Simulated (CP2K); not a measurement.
# BClF (SMILES F[B]Cl): IPEA1-xTB, part 2 of 2

CP2K 2026.2. The steps go on from the part before.

## 3. The distorted shape at the same level

Contents of molecule.xyz:

```xyz
3

F      0.510351     1.102157     0.369728
B     -0.438587     0.321745    -0.159842
Cl    -0.140490    -1.380662    -0.217488
```

Contents of job.inp:

```
&GLOBAL
  PROJECT job
  RUN_TYPE ENERGY_FORCE
  PRINT_LEVEL MEDIUM
&END GLOBAL

&FORCE_EVAL
  METHOD QUICKSTEP
  &DFT
    MULTIPLICITY 2
    UKS T
    &QS
      METHOD XTB
      EPS_DEFAULT 1.0E-10
      &XTB
        GFN_TYPE TBLITE
        &TBLITE
          METHOD IPEA1
        &END TBLITE
        CHECK_ATOMIC_CHARGES F
      &END XTB
    &END QS
    &POISSON
      PERIODIC NONE
      POISSON_SOLVER ANALYTIC
    &END POISSON
    &SCF
      SCF_GUESS ATOMIC
      EPS_SCF 1.0E-06
      MAX_SCF 150
      ADDED_MOS 8
      &DIAGONALIZATION
        ALGORITHM STANDARD
      &END DIAGONALIZATION
      &MIXING
        METHOD DIRECT_P_MIXING
        ALPHA 0.4
      &END MIXING
      &SMEAR ON
        METHOD FERMI_DIRAC
        ELECTRONIC_TEMPERATURE [K] 300
      &END SMEAR
    &END SCF
    &PRINT
      &MOMENTS
        PERIODIC F
        REFERENCE COM
        MAX_MOMENT 1
      &END MOMENTS
      &MO ON
        ENERGIES T
        OCCUPATION_NUMBERS T
        NDIGITS 6
        &EACH
          QS_SCF 0
        &END EACH
        ADD_LAST NUMERIC
      &END MO
      &HIRSHFELD OFF
      &END HIRSHFELD
    &END PRINT
  &END DFT
  ! structure
  &SUBSYS
    ! vacuum box
    &CELL
      ABC 12.9 14.5 12.6
      PERIODIC NONE
    &END CELL
    &TOPOLOGY
      COORD_FILE_NAME molecule.xyz
      COORD_FILE_FORMAT XYZ
      &CENTER_COORDINATES
      &END CENTER_COORDINATES
    &END TOPOLOGY
  &END SUBSYS
  &PRINT
    &FORCES ON
    &END FORCES
  &END PRINT
&END FORCE_EVAL
```

Started as:

```
$ OMP_NUM_THREADS=1 cp2k.psmp -i job.inp > job.out 2>&1
```

Log:

```text
CP2K| version string:                                       CP2K version 2026.2
 CP2K| Input file name                                                   job.inp

 GLOBAL| Basis set file name                                           BASIS_SET
 GLOBAL| Potential file name                                           POTENTIAL
 GLOBAL| Coordinate file name                                       molecule.xyz
 GLOBAL| Method name                                                        CP2K
 GLOBAL| Project name                                                        job
 GLOBAL| Run type                                                   ENERGY_FORCE
 GLOBAL| FFT library                                                       FFTW3
 GLOBAL| Diagonalization library                                       ScaLAPACK
 GLOBAL| Global print level                                               MEDIUM
 GLOBAL| Total number of message passing processes                             1
 GLOBAL| Number of threads for this process                                    1
 GLOBAL| CPU model name                                                  UNKNOWN

 CELL| Volume [angstrom^3]:                                          2356.830000
 CELL| Vector a [angstrom]:      12.900     0.000     0.000   |a| =    12.900000
 CELL| Vector b [angstrom]:       0.000    14.500     0.000   |b| =    14.500000
 CELL| Vector c [angstrom]:       0.000     0.000    12.600   |c| =    12.600000
 CELL| Angle (b,c), alpha [degree]:                                    90.000000
 CELL| Angle (a,c), beta  [degree]:                                    90.000000
 CELL| Angle (a,b), gamma [degree]:                                    90.000000
 CELL| Numerically orthorhombic:                                             YES
 CELL| Periodicity                                                          NONE

 GENERATE|  Preliminary Number of Bonds generated:                             0
 GENERATE|  Achieved consistency in connectivity generation.

                  #####   #####        #     #   #     #       #
                 #     # #     #      #    ##### #     #   # #####  ####
                 #     # #           #       #   ###   #       #   #    #
                 #     #  #####     #        #   #  #  #   #   #   ######
                 #   # #       #   #         #   #   # #   #   #   #
                 #    #  #     #  #          #   #  #  # # #   #    #   #
                  #### #  #####  #           #   ###   ##  #   #     ###

                                   IPEA1-xTB
                                 Version 0.0

 xTB| Parameter file                                             xTB1_parameters
 xTB| Basis expansion STO-NG                                                   6
 xTB| Basis expansion STO-NG for Hydrogen                                      4
 xTB| Repulsive pair potential accuracy                               0.1000E-09
 xTB| Repulsive enhancement factor                                      0.000000
 xTB| Halogen interaction potential                                            T
 xTB| Halogen interaction potential cutoff radius                         20.000
 xTB| Nonbonded interactions                                                   F
 xTB| vdW potential type:                                              DFTD3(BJ)
 xTB| D3 Dispersion: Parameter                                         dftd3.dat
 xTB| Huckel constants ks kp kd                        1.850     2.250     2.000
 xTB| Huckel constants ksp k2sh                                  2.080     2.850
 xTB| Mataga-Nishimoto exponent                                            2.000
 xTB| Repulsion potential exponent                                         1.500
 xTB| Coordination number scaling kcn(s) kcn(p) kc     0.006    -0.003    -0.005
 xTB| Electronegativity scaling                                           -0.007
 xTB| Halogen potential scaling kxr kx2                          1.300     0.440
 xTB| SCC mixer:                                                       AUTO
 xTB| tblite accuracy:                                                 1.000E+00
 xTB| tblite SCC mixer damping:                                            0.400
 xTB| tblite SCC mixer iterations:                                           250
 xTB| tblite SCC mixer memory:                                               250
 xTB| tblite SCC mixer solver:                                         GVD
 xTB| tblite SCC mixer omega0:                                         1.000E-02
 xTB| tblite SCC mixer min weight:                                     1.000E+00
 xTB| tblite SCC mixer max weight:                                     1.000E+05
 xTB| tblite SCC mixer weight factor:                                  1.000E-02

 ATOMIC KIND INFORMATION

  1. Atomic kind: F                                     Number of atoms:       1

     Orbital Basis Set                                                 F _STO-9G

       Number of orbital shell sets:                                           3
       Number of orbital shells:                                               3
       Number of primitive Cartesian functions:                               21
       Number of Cartesian basis functions:                                    5
       Number of spherical basis functions:                                    5
       Norm type:                                                              3

     AE Potential information for                                       Fluorine
       Gaussian exponent of the core charge distribution:               3.858025
       Electronic configuration (s p d ...):                       2   5   0   0

[... 98 lines left out ...]
 Number of electrons:                                                          8
 Number of occupied orbitals:                                                  8
 Number of molecular orbitals:                                                16

 Number of orbital functions:                                                 19
 Number of independent orbital functions:                                     19

 SCF WAVEFUNCTION OPTIMIZATION

  Step     Update method      Time    Convergence         Total energy    Change
  ------------------------------------------------------------------------------
     1 TBLite/Diag 0.40E+00    0.0     0.48768390        -9.1657394202 -9.17E+00
     2 TBLite/Diag 0.40E+00    0.0     0.71978743       -10.3753413370 -1.21E+00
     3 TBLite/Diag 0.40E+00    0.0     0.66473817       -11.2757995791 -9.00E-01
     4 TBLite/Diag 0.40E+00    0.0     0.02081421       -11.2908875645 -1.51E-02
     5 TBLite/Diag 0.40E+00    0.0     0.00407677       -11.2926740562 -1.79E-03
     6 TBLite/Diag 0.40E+00    0.0     0.00906387       -11.2959122862 -3.24E-03
     7 TBLite/Diag 0.40E+00    0.0     0.00492538       -11.2969309922 -1.02E-03
     8 TBLite/Diag 0.40E+00    0.0     0.00787841       -11.2978009541 -8.70E-04
     9 TBLite/Diag 0.40E+00    0.0     0.00140411       -11.2978190444 -1.81E-05
    10 TBLite/Diag 0.40E+00    0.0     0.00007434       -11.2978187479  2.97E-07
    11 TBLite/Diag 0.40E+00    0.0     0.00020580       -11.2978192113 -4.63E-07
    12 TBLite/Diag 0.40E+00    0.0     0.00000283       -11.2978192113 -2.64E-11
    13 TBLite/Diag 0.40E+00    0.0     0.00000121       -11.2978192113 -7.60E-12
    14 TBLite/Diag 0.40E+00    0.0     0.00000009       -11.2978192113  3.20E-14

  *** SCF run converged in    14 steps ***

  Core Hamiltonian energy:                                    -11.35348286208594
  Repulsive potential energy:                                   0.04037276624567
  Electrostatic energy:                                         0.02186845349557
  Self-consistent dispersion energy:                            0.00000000000000
  Non-self consistent dispersion energy:                       -0.00052044016990
  Correction for halogen bonding:                               0.00000000000000
  Electronic entropic energy:                                  -0.00000022225270
  Fermi energy:                                                -0.38616427922007

  Total energy:                                               -11.29781921132879
  Total energy (extrapolated to T->0):                        -11.29781910020244

 MULLIKEN POPULATION ANALYSIS

 # Atom  Element  Kind  Atomic population (alpha,beta)   Net charge  Spin moment
      1   F          1           3.638861     3.495588    -0.134449     0.143273
      2   B          2           1.787693     1.075085     0.137222     0.712609
      3   Cl         3           3.573436     3.429337    -0.002773     0.144099
 # Total charge and spin         8.999991     8.000009    -0.000000

 TB_DIPOLE| Dipole type                                             non-periodic
 TB_DIPOLE| Ref. Point [Bohr]      12.12015902      13.25334838      11.69151741
 TB_DIPOLE| Moment [a.u.]          -0.24265987      -0.18935844      -0.13424630
 TB_DIPOLE| Moment [Debye]         -0.61677981      -0.48130110      -0.34122002
 TB_DIPOLE| Derivative [a.u.]       0.00000000       0.00000000       0.00000000

 MO| ALPHA EIGENVALUES AND OCCUPATION NUMBERS
 MO|
 MO|  Index      Eigenvalue [a.u.]        Eigenvalue [eV]             Occupation
 MO|      1              -1.059979             -28.843509               1.000000
 MO|      2              -0.999966             -27.210454               1.000000
 MO|      3              -0.664590             -18.084405               1.000000
[... 15 lines of this table left out ...]
 MO|     19               1.197151              32.576139               0.000000
 MO| Sum:                                                               8.999991
 MO| E(Fermi):           -0.386164 a.u.        -10.508064 eV

 MO| BETA EIGENVALUES AND OCCUPATION NUMBERS
 MO|
 MO|  Index      Eigenvalue [a.u.]        Eigenvalue [eV]             Occupation
 MO|      1              -1.045780             -28.457109               1.000000
 MO|      2              -0.991170             -26.971101               1.000000
 MO|      3              -0.650660             -17.705363               1.000000
[... 12 lines of this table left out ...]
 MO|     16              -0.019709              -0.536316               0.000000
 MO| Sum:                                                               8.000009
 MO| E(Fermi):           -0.386164 a.u.        -10.508064 eV

 ENERGY| Total FORCE_EVAL ( QS ) energy [hartree]            -11.297819211328793

 FORCES| Atomic forces [hartree/bohr]
 FORCES|   Atom     x               y               z               |f|
 FORCES|      1 -2.08832414E-02 -2.32024442E-02 -1.23475454E-02   3.35697045E-02
 FORCES|      2  2.37593123E-02 -1.24114487E-02  9.58431344E-03   2.84676667E-02
 FORCES|      3 -2.87607096E-03  3.56138928E-02  2.76323194E-03   3.58365260E-02
 FORCES| Sum     1.11022302E-16  2.08166817E-17  2.64545330E-17
 FORCES| Total atomic force                                       1.16013483E-16

 MEMORY| Estimated peak process memory [MiB]                                 143

 -------------------------------------------------------------------------------
 ----                             MULTIGRID INFO                            ----
 -------------------------------------------------------------------------------
 total grid count     :          3422              cutoff [a.u.]            1.00

 -------------------------------------------------------------------------------
 -                                                                             -
 -                                T I M I N G                                  -
 -                                                                             -
 -------------------------------------------------------------------------------
 SUBROUTINE                       CALLS  ASD         SELF TIME        TOTAL TIME
                                MAXIMUM       AVERAGE  MAXIMUM  AVERAGE  MAXIMUM
 CP2K                                 1  1.0    0.003    0.003    0.047    0.047
 qs_forces                            1  2.0    0.000    0.000    0.037    0.037
 qs_energies                          1  3.0    0.000    0.000    0.035    0.035
 scf_env_do_scf                       1  4.0    0.000    0.000    0.031    0.031
 scf_env_do_scf_inner_loop           14  5.0    0.001    0.001    0.031    0.031
 qs_scf_new_mos                      14  6.0    0.000    0.000    0.026    0.026
 cp_dbcsr_plus_fm_fm_t               32  7.9    0.000    0.000    0.017    0.017
 calculate_dm_sparse                 30  7.0    0.000    0.000    0.017    0.017
 dbcsr_multiply_generic              32  8.9    0.001    0.001    0.013    0.013
 make_m2s                            64  9.9    0.000    0.000    0.007    0.007
 qs_init_subsys                       1  2.0    0.002    0.002    0.005    0.005
 copy_dbcsr_to_fm                    56  7.4    0.000    0.000    0.005    0.005
 qs_diis_b_step                      13  7.0    0.000    0.000    0.005    0.005
 dbcsr_complete_redistribute        119  9.2    0.002    0.002    0.004    0.004
 multiply_cannon                     32  9.9    0.002    0.002    0.003    0.003
 -------------------------------------------------------------------------------

 -------------------------------------------------------------------------------
```

Run time: 0.28 s. Hardware: 1 thread of Arm Neoverse V1, shared host.

## 4. Summary of results

What follows sums up all 2 parts.

Level: IPEA1-xTB.

```
                                                  quantity         value
                                 first shape: total energy  -11.30010 Eh
    first shape: dipole moment (from atomic charges alone)        0.86 D
           first shape: HOMO energy (highest over α and β)     -10.62 eV
            first shape: LUMO energy (lowest over α and β)     -10.03 eV
                     first shape: largest force on an atom    0.882 eV/Å
                             distorted shape: total energy  -11.29782 Eh
distorted shape: dipole moment (from atomic charges alone)        0.85 D
       distorted shape: HOMO energy (highest over α and β)     -10.81 eV
        distorted shape: LUMO energy (lowest over α and β)     -10.21 eV
                 distorted shape: largest force on an atom    1.843 eV/Å
                    energy change with the atoms displaced      0.062 eV
```

In words: With the atoms displaced the energy rises by 0.06 eV (6.0 kJ/mol). The first shape isn't relaxed at this level, so the change isn't measured from a minimum. The largest force (first shape) is 0.88 eV/Å: the shape isn't a stationary point for this species at this level. The dipole (first shape) comes from point charges on the atoms alone, without atomic dipoles, so it is partial. The dipole (distorted shape) comes from point charges on the atoms alone, without atomic dipoles, so it is partial.
